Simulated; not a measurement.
**Structure relaxation of ZnH**

Method: DFT PBE, scalar-relativistic, plane waves, PAW. Cutoff 420 eV, Γ-centred k mesh, Gaussian smearing, no spin polarisation in the final step.

The start puts ZnH on the wurtzite structure type (P6_3mc, No. 186), with H in place of O, at a guessed volume.

```
CELL_PARAMETERS angstrom
3.17312 0.00000 0.00000
-1.58656 2.74800 0.00000
0.00000 0.00000 5.08164
ATOMIC_POSITIONS crystal
Zn 0.33333 0.66667 0.00000
Zn 0.66667 0.33333 0.50000
H 0.33333 0.66667 0.38210
H 0.66667 0.33333 0.88210
```

Cell and atoms relax at zero pressure; the relaxation can't lower the symmetry of the start.

The zero of energy is the elements' standard structures at the same level (H₂ as a molecule); no fitted shifts are applied.

Question: Which crystal results?

Answer: It keeps P6_3mc (No. 186), but not the shape of the type it started on. Conventional cell: a = 2.689 Å, c = 6.559 Å. Zn is coordinated by 1 H at 1.79 Å and 3 H at 2.15 Å; H is coordinated by 1 Zn at 1.79 Å and 3 Zn at 2.15 Å.

```
Zn H
1.0
     2.68850    0.00000    0.00000
    -1.34425    2.32831    0.00000
     0.00000    0.00000    6.55929
Zn H
2 2
Direct
  0.33333 0.66667 0.05429
  0.66667 0.33333 0.55429
  0.33333 0.66667 0.32781
  0.66667 0.33333 0.82781
```

Question: What are its volume, energy, density and gap?

Answer: The volume per atom is 10.3 Å³ and the density is 5.4 g/cm³. The energy over the elements is 0.42 eV/atom and the gap on the 18×18×8 mesh is 0 eV (a metal).

The final run used a 18×18×8 mesh on its 4-atom cell and 0.10 eV smearing. For metals, differences of a few meV/atom aren't resolved. Weakly bound directions are ill-defined at this level, which has no dispersion term. Symmetry constrained the relaxation, so the result can be a saddle point. The steps took roughly 7 core-minutes in all.